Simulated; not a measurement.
Input file:

```yaml
crystal:
  periodic: [false, false, false]
  atoms:
    - {symbol: Al, position_ang: [0.000487, 0.005213, 0.659235]}
    - {symbol: O, position_ang: [-0.000346, -0.010930, -1.098452]}
    - {symbol: H, position_ang: [0.047618, -1.573718, -0.120363]}
    - {symbol: H, position_ang: [-0.055159, 1.607664, -0.090561]}
basis:
  gaussian: {orbitals: "6-31++G**"}
magnetization: {spin_polarized: false, initial_magnetization: 3}
correlation: {active_space: {ras: {orbitals: [4, 3, 41], electrons: 11, max_holes: 2, max_particles: 2}, fixed_orbitals: true}}
```

```sh
$ dft run in.yaml --threads 1 --pin off --events-out ev --progress --plain --max-ram 2393MiB
```

Log:

```
456 factors; integrals over basis functions are off by at most 1.3e-3 eV
mean field evaluation 1: about -8641.6092 eV, gradient 3.2e1 eV
mean field evaluation 2: about -8641.6405 eV, gradient 3.2e1 eV
mean field evaluation 4: about -8645.0468 eV, gradient 2.3e0 eV
mean field evaluation 8: about -8645.3820 eV, gradient 6.3e-1 eV
mean field evaluation 16: about -8645.3868 eV, gradient 2.0e-3 eV
mean field evaluation 32: about -8645.3649 eV, gradient 1.6e0 eV
mean field evaluation 64: about -8645.2048 eV, gradient 1.2e0 eV
mean field evaluation 96: about -8645.1928 eV, gradient 2.1e-1 eV
mean field evaluation 128: about -8645.3867 eV, gradient 2.9e-2 eV
mean field -8645.38683025 eV, -317.7121059580 hartree, gradient 1.1e-6 eV, S^2 3.750000; 9 other end points of the search recorded, 0 dependent functions left out
reference -8645.38683025 eV, -317.7121059580 hartree; 13, 10 occupied and 41, 44 virtual orbitals, 456 factors
state -8651.95667897 eV, -317.9535434452 hartree
Total energy: -8651.95667897 eV, -317.9535434452 hartree
```

Ran on 1 thread of Arm Neoverse V2, shared host: 14 s wall, 0.17 GiB peak host memory.
